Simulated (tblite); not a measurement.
A tight-binding relaxation on `COCCS`.

Computed with GFN2-xTB geometry optimisation, gas phase (tblite 0.8.0). Start geometry: from a force field or distance geometry. The command runs a driver script over a list of jobs; the input below is this job's line of settings and its coordinates in Å.

Command:
```bash
OMP_NUM_THREADS=1 python probes_run.py task.json out
```

Input:
```
{"job": {"kind": "relax", "xc": "GFN2-xTB", "basis": "xTB"}, "charge": 0, "multiplicity": 1}
C     -1.856200     0.667600     0.023900
O     -0.508800     0.417800    -0.306000
C      0.083700    -0.550400     0.596300
C      1.540200    -0.757600     0.221600
S      2.533900     0.721000     0.576200
H     -2.462200    -0.246700    -0.058000
H     -1.947200     1.090000     1.029500
H     -2.248000     1.406700    -0.684000
H     -0.459400    -1.498200     0.482800
H     -0.032400    -0.211400     1.636200
H      1.636300    -0.996200    -0.837100
H      1.952600    -1.598300     0.810400
H      1.763000     1.556100    -0.145200
```

Output:
```
step      E/eV     max force
  0    -484.22357    1.027
  1    -484.25145    0.276
  2    -484.25828    0.227
  3    -484.26287    0.191
  4    -484.26717    0.133
  5    -484.26886    0.089
  6    -484.26968    0.061
  7    -484.27010    0.066
  8    -484.27044    0.048
  9    -484.27069    0.036
... (20 lines left out)
 30    -484.27312    0.015
 31    -484.27315    0.015
 32    -484.27319    0.019
 33    -484.27323    0.018
 34    -484.27328    0.018
 35    -484.27332    0.019
 36    -484.27337    0.017
 37    -484.27339    0.014
 38    -484.27341    0.011
 39    -484.27343    0.010
```

«max force» is the largest atomic force in eV/Å.

Task: From which step on does the largest force stay under 0.1 eV/Å, and how much energy is left to gain from there?

Result: From step 5 (0.089 eV/Å), 4.6 meV above the end.

Summary of the converged run: energy lowered by 1.1 kcal/mol over 39 steps; largest atomic force 0.010 eV/Å at the end.

Task: Where do the atoms end?

Result: 0.044 Å rms from the input after alignment:
```
atom  x, y, z in Å
C1    -1.8380    0.6763    0.0191
O2    -0.4927    0.3969   -0.2646
C3     0.0690   -0.5646    0.5985
C4     1.5236   -0.7641    0.2134
S5     2.5041    0.7376    0.5505
H6    -2.4577   -0.2238   -0.0743
H7    -1.9548    1.0811    1.0317
H8    -2.1612    1.4176   -0.7084
H9    -0.4721   -1.5208    0.5077
H10   -0.0026   -0.2273    1.6441
H11    1.6080   -0.9941   -0.8482
H12    1.9734   -1.5597    0.8040
H13    1.6965    1.5454   -0.1270
```

Hardware: one thread, Intel Xeon Gold 6455B (x86_64) (shared host). Cost: 0.11 s wall.
Labels such as C1 count atoms from 1, the log's own numbers from 0.
